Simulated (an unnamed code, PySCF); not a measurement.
Species: sum formula Si2NH6F, charge 0, multiplicity 1. SMILES: F[SiH2]N[SiH3]
Geometry from a B3LYP-D3(BJ)/def2-TZVP (unnamed code) optimisation:
```xyz
10

Si     0.9495    -0.7784    -0.1917
F      2.0851     0.0322     0.6081
N     -0.3466     0.2221    -0.6831
Si    -1.7785     0.6559     0.2008
H      0.4388    -1.8015     0.7365
H      1.6136    -1.3378    -1.3842
H     -0.2149     0.6993    -1.5657
H     -2.9965     0.3613    -0.5906
H     -1.8004     2.0978     0.5442
H     -1.7744    -0.1491     1.4406
```
Charge 0, spin multiplicity 1.


Quantity: enthalpy of formation at 298 K (from the atomisation energy, B3LYP-D3(BJ)/def2-TZVP harmonic zero-point and thermal terms from the unnamed code, and the atoms' enthalpies of formation in the G2/97 table, which holds older values for B and Si; no spin-orbit terms, and no core term in the frozen-core levels), in eV. Cores are frozen in the correlated levels unless marked. Open shells are spin-unrestricted. No spin-orbit coupling. Non-relativistic. The coupled-cluster limit lacks core correlation, which all-electron functionals hold. CBS(X,Y): correlation extrapolated as X^-3; Hartree-Fock from the larger set. [CCSD(T)-MP2]/basis is that difference in the basis named.

| level | program | enthalpy of formation at 298 K (eV) |
|---|---|---|
| HF/STO-3G | unnamed code | 0.05 |
| HF/def2-TZVPD | PySCF | 3.98 |
| BLYP/def2-TZVPD | unnamed code | -4.36 |
| revPBE-D3(BJ)/def2-TZVPD | unnamed code + dftd3 | -4.01 |
| revPBE/def2-TZVPD | unnamed code | -3.51 |
| r2SCAN-D4/def2-TZVPD | unnamed code + dftd4 | -4.81 |
| LC-wPBE-D4/def2-TZVPD | unnamed code + dftd4 | -4.85 |

**Question.** What does RI-MP2/CBS(aug-cc-pV(T+d)Z,aug-cc-pV(Q+d)Z)+[CCSD(T)-MP2]/aug-cc-pV(T+d)Z (unnamed code) give?

**Answer.** -5.25 eV, so LC-wPBE-D4/def2-TZVPD differs from it by 0.40 eV.
